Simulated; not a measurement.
# doublet CH3FO+: levels of theory compared

Aim: a comparison of 6 runs (U-r2SCAN/STO-3G, U-revPBE/STO-3G, UPBE/STO-3G, USVWN5/STO-3G, RPA@PBE/STO-3G, UCCSDT(Q)/STO-3G) of doublet CH3FO+. 

Program for the calculation: unnamed code.

68 further runs of the same task are left out: 2 that didn't finish, 66 set aside as unsound or not needed.

## 1. The system as given

The species is CH3FO+ (6 atoms), meant as a doublet with charge +1. SMILES of the parent species: `OCF`. The coordinates come from a PBE0-D4/def2-TZVP relaxation. This is one conformer, not always the lowest. That shape belongs to the parent species and isn't relaxed for this state.

Bond lengths: O1–C2 1.370 Å, C2–F3 1.381 Å, O1–H4 0.962 Å, C2–H5 1.096 Å, C2–H6 1.091 Å. Angles: O1–C2–F3 111.1°, O1–C2–H5 112.9°, O1–C2–H6 107.4°, F3–C2–H5 106.3°, F3–C2–H6 107.8°, C2–O1–H4 109.3°, H5–C2–H6 111.3°.

## 2. A single-point energy at U-r2SCAN/STO-3G (run 1)

Contents of job.yaml:

```yaml
crystal:
  periodic: [false, false, false]
  atoms:
    - {symbol: O, position_ang: [-0.794000, -0.697200, -0.247400]}
    - {symbol: C, position_ang: [0.250200, 0.049000, 0.230800]}
    - {symbol: F, position_ang: [-0.094100, 1.383200, 0.323800]}
    - {symbol: H, position_ang: [-0.928700, -0.495100, -1.178000]}
    - {symbol: H, position_ang: [1.136800, 0.004900, -0.412500]}
    - {symbol: H, position_ang: [0.472100, -0.308800, 1.237300]}
basis:
  gaussian:
    orbitals: STO-3G
total_charge: 1
magnetization:
  spin_polarized: true
  initial_magnetization: 1
hamiltonian:
  xc: r2scan
accuracy: high
```

Run with:

```sh
$ dft run job.yaml --threads 1 --pin off --max-ram 2610MiB --events-out events.jsonl --progress --plain --runs-dir runs
```

The log of the run:

```text
Warning: RAYON_NUM_THREADS=1 ignored (pool sized by the plan → 1); use --threads N
Functional definition: r2SCAN
  name "r2SCAN"
  parameter k0 = 0.174
  parameter k1 = 0.065
  parameter a1 = 4.9479
  exchange = r2scan_x(k0 = k0, k1 = k1, a1 = a1)
  correlation = r2scan_c
322 factors; integrals over basis functions are off by at most 3.3e-8 eV
mean field evaluation 1: about -5755.3900 eV, gradient 1.6e1 eV
mean field evaluation 2: about -5753.0547 eV, gradient 2.6e1 eV
mean field evaluation 4: about -5756.8989 eV, gradient 7.3e0 eV
mean field evaluation 8: about -5757.2947 eV, gradient 2.5e-1 eV
mean field evaluation 16: about -5757.2279 eV, gradient 6.5e-4 eV
mean field evaluation 32: about -5757.0494 eV, gradient 3.5e0 eV
mean field -5757.22786345 eV, -211.5742215924 hartree, gradient 9.3e-8 eV, S^2 0.753792; 4 other end points of the search recorded, 0 dependent functions left out
reference -5757.22786415 eV, -211.5742216183 hartree; 13, 12 occupied and 5, 6 virtual orbitals, 322 factors
Total energy: -5757.22786415 eV, -211.5742216183 hartree
```

Run time: 8.4 s. Hardware: 1 thread of Arm Neoverse V1, shared host; peak memory 0.22 GiB.

## 3. The energy at U-revPBE/STO-3G (run 2)

Contents of run.yaml:

```yaml
basis:
  gaussian:
    orbitals: STO-3G
crystal:
  periodic: [false, false, false]
  atoms:
    - {symbol: O, position_ang: [-0.794000, -0.697200, -0.247400]}
    - {symbol: C, position_ang: [0.250200, 0.049000, 0.230800]}
    - {symbol: F, position_ang: [-0.094100, 1.383200, 0.323800]}
    - {symbol: H, position_ang: [-0.928700, -0.495100, -1.178000]}
    - {symbol: H, position_ang: [1.136800, 0.004900, -0.412500]}
    - {symbol: H, position_ang: [0.472100, -0.308800, 1.237300]}
total_charge: 1
magnetization:
  spin_polarized: true
  initial_magnetization: 1
hamiltonian:
  xc: {name: revPBE}
accuracy: high
```

Run with:

```sh
$ dft run run.yaml --threads 1 --pin off --max-ram 2610MiB --events-out events.jsonl --progress --plain --runs-dir runs
```

The log of the run:

```text
Warning: RAYON_NUM_THREADS=1 ignored (pool sized by the plan → 1); use --threads N
Functional definition: revPBE
  name "revPBE"
  parameter kappa = 1.245
  parameter beta = 0.06672455060314922
  exchange = pbe_x(kappa = kappa, mu = beta*pi^2/3)
  correlation = pbe_c(beta = beta)
322 factors; integrals over basis functions are off by at most 3.3e-8 eV
mean field evaluation 1: about -5756.2213 eV, gradient 1.6e1 eV
mean field evaluation 2: about -5751.6550 eV, gradient 3.2e1 eV
mean field evaluation 4: about -5757.3854 eV, gradient 9.2e0 eV
mean field evaluation 8: about -5758.0268 eV, gradient 1.3e0 eV
mean field evaluation 16: about -5757.9800 eV, gradient 9.0e-4 eV
mean field evaluation 32: about -5757.7696 eV, gradient 5.3e0 eV
mean field -5757.98003030 eV, -211.6018632146 hartree, gradient 2.4e-8 eV, S^2 0.751846; 4 other end points of the search recorded, 0 dependent functions left out
reference -5757.98003245 eV, -211.6018632936 hartree; 13, 12 occupied and 5, 6 virtual orbitals, 322 factors
Total energy: -5757.98003245 eV, -211.6018632936 hartree
```

Run time: 3.3 s. Hardware: 1 thread of Arm Neoverse V1, shared host; peak memory 0.13 GiB.

Runs 3 to 5 aren't shown in full; the table further down has their settings and results.

## 4. A single-point energy at UCCSDT(Q)/STO-3G (run 6)

Contents of input.yaml:

```yaml
basis:
  gaussian:
    orbitals: STO-3G
crystal:
  periodic: [false, false, false]
  atoms:
    - {symbol: O, position_ang: [-0.794000, -0.697200, -0.247400]}
    - {symbol: C, position_ang: [0.250200, 0.049000, 0.230800]}
    - {symbol: F, position_ang: [-0.094100, 1.383200, 0.323800]}
    - {symbol: H, position_ang: [-0.928700, -0.495100, -1.178000]}
    - {symbol: H, position_ang: [1.136800, 0.004900, -0.412500]}
    - {symbol: H, position_ang: [0.472100, -0.308800, 1.237300]}
total_charge: 1
magnetization:
  spin_polarized: true
  initial_magnetization: 1
correlation:
  method: ccsdt_q
  frozen_orbitals: {C: 1, F: 1, H: 0, O: 1}
accuracy: high
scf:
  omitted_lower_state_checks: [cluster_reference, increment]
```

Run with:

```sh
$ dft run input.yaml --threads 1 --pin off --max-ram 2610MiB --events-out events.jsonl --progress --plain --runs-dir runs
```

The log of the run:

```text
Warning: RAYON_NUM_THREADS=1 ignored (pool sized by the plan → 1); use --threads N
[... 14 lines left out ...]
3 core orbitals not correlated: weight in the atoms' cores, before any rotation towards them, 1.000 or more for the frozen orbitals, at most 0.000 for the correlated occupied ones
[... 54 lines left out ...]
Total energy: -5737.18519564 eV, -210.8376671361 hartree
Checks for a lower state left out: cluster_reference, increment
```

Run time: 3.3 s. Hardware: 1 thread of Arm Neoverse V1, shared host; peak memory 0.14 GiB.

## 5. All runs side by side

| run | level | frozen core orbitals | energy (Eh) | ⟨S²⟩ | wall time |
| --- | --- | --- | --- | --- | --- |
| 1 | U-r2SCAN/STO-3G | – | -211.574222 | 0.754 | 8.4 s |
| 2 | U-revPBE/STO-3G | – | -211.601863 | 0.752 | 3.3 s |
| 3 | UPBE/STO-3G | – | -211.424888 | 0.752 | 3.3 s |
| 4 | USVWN5/STO-3G | – | -210.078660 | 0.751 | 2 s |
| 5 | RPA@PBE/STO-3G | 3 | -210.949154 | 0.752 | 4.5 s |
| 6 | UCCSDT(Q)/STO-3G | 3 | -210.837667 | 0.762 | 3.3 s |

## 6. Summary of results

| quantity | value |
| --- | --- |
| run 6: total energy | -210.83767 Eh |
| run 6: correlation energy (3 core orbitals frozen) | -134.8 mEh |
| run 6: ⟨S²⟩ of the reference determinant | 0.762 |
| run 6: T1 diagnostic | 0.033 |

**Reading.** Totals of different functionals can't be ranked against each other. In runs 1, 2, 3, 4, 5, 6 the basis is minimal, so the values are rough. All runs together took 25 s, the longest 8.4 s.
